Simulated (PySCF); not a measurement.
Ligand series Pt(CO)3L. All species are isolated molecules in the gas phase. One relaxed conformer stands for each flexible species; it need not be the lowest. Multiplicities are imposed; where one is given, others were not computed. Strings in code marks are SMILES.

The HOMO–LUMO gap from two functionals at the same geometries (TPSS-D3(BJ)/def2-SVP), both in PySCF: PBE-D3(BJ)/def2-TZVP and B3LYP-D3(BJ)/def2-TZVP. B3LYP has the VWN-RPA correlation part, as in Gaussian. 

| species | PBE-D3(BJ)/def2-TZVP (eV) | B3LYP-D3(BJ)/def2-TZVP (eV) |
|---|---|---|
| L = H2O ([Pt(CO)3(H2O)]) | 2.96 | 4.49 |
| L = CNH ([Pt(CO)3(CNH)]) | 4.24 | 5.93 |
| L = CS ([Pt(CO)3(CS)]) | 3.39 | 4.87 |
| L = H2S ([Pt(CO)3(H2S)]) | 2.97 | 4.50 |
| L = S(CH3)2 ([Pt(CO)3(S(CH3)2)]) | 2.85 | 4.32 |
| free ligand NCH (`C#N`) | 7.93 | 9.89 |
| free ligand N2 (`N#N`) | 8.19 | 10.86 |
| free ligand pyridine (`c1ccncc1`) | 4.04 | 6.09 |
| free ligand CNCH3 (`[C-]#[N+]C`) | 6.59 | 8.81 |
| free ligand N(CH3)3 (`CN(C)C`) | 5.10 | 6.71 |

Over these rows, drawn at random from the members with no instability flagged (it was tested for open shells, ions and some series alone), PBE minus B3LYP-D3(BJ): mean -1.82 eV, from -2.67 eV to -1.47 eV.
